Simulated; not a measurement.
K3Y: from a trial structure to a relaxed crystal

Method: DFT PBE, scalar-relativistic, plane waves, PAW. Cutoff 420 eV, Γ-centred k mesh, Gaussian smearing, no spin polarisation in the final step.

The start puts K3Y on the Li3N structure type (P6/mmm, No. 191), with Y in place of N, K in place of Li, at a guessed volume.

```
CELL_PARAMETERS angstrom
5.38872 0.00000 0.00000
-2.69436 4.66677 0.00000
0.00000 0.00000 5.68723
ATOMIC_POSITIONS crystal
K 0.00000 0.00000 0.50000
K 0.33333 0.66667 0.00000
K 0.66667 0.33333 0.00000
Y 0.00000 0.00000 0.00000
```

Cell and atoms relax at zero pressure; the relaxation can't lower the symmetry of the start. After a coarse first stage the cell is made exact in the group found at 0.06 Å.

Formation energies are uncorrected and refer to the elements' standard structures at the same level.

Task: Describe the relaxed structure.

Result: It keeps P6/mmm (No. 191). The result has the Li3N structure. Conventional cell: a = 7.220 Å, c = 7.893 Å. K on Wyckoff site b (1 atom of the primitive cell) is coordinated by 2 Y at 3.95 Å; K on Wyckoff site c (2 atoms of the primitive cell) is coordinated by 3 Y at 4.17 Å and 3 K at 4.17 Å; Y has 8 K at 3.95–4.17 Å.

```xyz
4
Lattice="7.2201 0.0000 0.0000 -3.6100 6.2528 0.0000 0.0000 0.0000 7.8926" Properties=species:S:1:pos:R:3 pbc="T T T"
K     0.0000    0.0000    3.9463
K     0.0000    4.1685    0.0000
K     3.6100    2.0843    0.0000
Y     0.0000    0.0000    0.0000
```

Task: What are its volume, energy, density and gap?

Result: The volume per atom is 89.08 Å³, the density is 0.96 g/cm³ and the energy over the elements is 0.84 eV/atom. The gap on the 6×6×6 mesh is 0 eV (a metal).

The final run used a 6×6×6 mesh on its 4-atom cell and 0.10 eV smearing. The k mesh leaves about 4 meV/atom of noise in metals. Symmetry constrained the relaxation, so the result can be a saddle point. The steps took about 2.3 core-minutes in all.